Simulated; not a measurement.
## Relaxing CaBr

Level of theory: DFT PBE, scalar-relativistic, plane waves, PAW. Cutoff 420 eV, Γ-centred k mesh, Gaussian smearing, no spin polarisation in the final step.

The start puts CaBr on the MnP structure type (Pnma, No. 62), with Ca in place of Mn, Br in place of P, at a guessed volume.

```
CELL_PARAMETERS angstrom
6.86585 0.00000 0.00000
0.00000 4.14170 0.00000
0.00000 0.00000 7.72212
ATOMIC_POSITIONS crystal
Ca 0.99500 0.75000 0.20000
Ca 0.00500 0.25000 0.80000
Ca 0.50500 0.25000 0.70000
Ca 0.49500 0.75000 0.30000
Br 0.81000 0.75000 0.57000
Br 0.19000 0.25000 0.43000
Br 0.69000 0.25000 0.07000
Br 0.31000 0.75000 0.93000
```

Cell and atoms relax at zero pressure; the relaxation can't lower the symmetry of the start.

Formation energies are uncorrected and refer to the elements' standard structures at the same level.

Task: What does it relax into?

Result: It keeps Pnma (No. 62), but not the shape of the type it started on. Conventional cell: a = 9.220 Å, b = 3.864 Å, c = 7.236 Å. Ca is coordinated by 5 Br at 3.09–3.21 Å; around Br lie 5 Ca at 3.09–3.21 Å.

```
Ca Br
1.0
     9.21958    0.00000    0.00000
     0.00000    3.86392    0.00000
     0.00000    0.00000    7.23644
Ca Br
4 4
Direct
  0.91841 0.75000 0.20135
  0.08159 0.25000 0.79865
  0.58159 0.25000 0.70135
  0.41841 0.75000 0.29865
  0.84252 0.75000 0.61685
  0.15748 0.25000 0.38315
  0.65748 0.25000 0.11685
  0.34252 0.75000 0.88315
```

Task: What are its volume, energy, density and gap?

Result: The volume per atom is 32.22 Å³ and the density is 3.09 g/cm³. The energy over the elements is -1.30 eV/atom and the gap on the 4×10×6 mesh is 0 eV (a metal).

The final run used a 4×10×6 mesh on its 8-atom cell and 0.10 eV smearing. The k mesh leaves about 4 meV/atom of noise in metals. A structure relaxed within its symmetry needn't be a true minimum.

Cost: 3 runs of about 19 core-minutes in all, on Arm Neoverse V1 (shared hosts).